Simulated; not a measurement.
The input, for the program:

```yaml
crystal:
  periodic: [false, false, false]
  atoms:
    - {symbol: S, position_ang: [0.000369, 0.000007, -0.062458]}
    - {symbol: H, position_ang: [1.143423, 0.012160, 0.669098]}
    - {symbol: H, position_ang: [-0.588179, 0.987461, 0.658956]}
    - {symbol: H, position_ang: [-0.566998, -0.999827, 0.658874]}
basis:
  gaussian: {orbitals: def2-mTZVP, fitting: {mean_field: def2-universal-jkfit}}
total_charge: 1
magnetization: {spin_polarized: true, initial_magnetization: 0}
correlation: {method: mp2, electrons: all}
output: {forces: true}
```

```sh
$ dft run in.yaml --threads 1 --pin off --events-out ev --progress --plain --max-ram 2393MiB
```

Output:

```
182 factors; integrals over basis functions are off by at most 5.9e-1 eV
mean field evaluation 1: about -10855.4558 eV, gradient 1.2e1 eV
mean field evaluation 2: about -10856.3803 eV, gradient 4.0e0 eV
mean field evaluation 4: about -10856.4739 eV, gradient 1.4e-1 eV
mean field -10856.47421178 eV, -398.9680685005 hartree, gradient 1.4e-6 eV, S^2 0.000000; 0 other end points of the search recorded, 0 dependent functions left out
reference -10856.47421178 eV, -398.9680685005 hartree; 9, 9 occupied and 22, 22 virtual orbitals, 182 factors
second order -4.30007327 eV of doubles, -0.00000000 eV of singles
the calculation of the forces begins
mean field evaluation 8: about -10856.4742 eV, gradient 1.4e-6 eV
Total energy: -10860.77428505 eV, -399.1260932785 hartree
Atom 0 at     0.000369     0.000007    -0.062458 Å, force    -0.001337    -0.000024     0.228534 eV/Å
Atom 1 at     1.143423     0.012160     0.669098 Å, force     0.053927     0.000578    -0.075868 eV/Å
Atom 2 at    -0.588179     0.987461     0.658956 Å, force    -0.026789     0.046044    -0.076331 eV/Å
Atom 3 at    -0.566998    -0.999827     0.658874 Å, force    -0.025801    -0.046599    -0.076335 eV/Å
Dipole moment:    -0.002321    -0.000041     0.392420 e Å
```

Forces (eV/Å):
```
S   -0.001  0.000  0.229
H    0.054  0.001 -0.076
H   -0.027  0.046 -0.076
H   -0.026 -0.047 -0.076
```

Ran on 1 thread of AMD EPYC, shared host: 0.65 s wall, 0.08 GiB peak host memory.
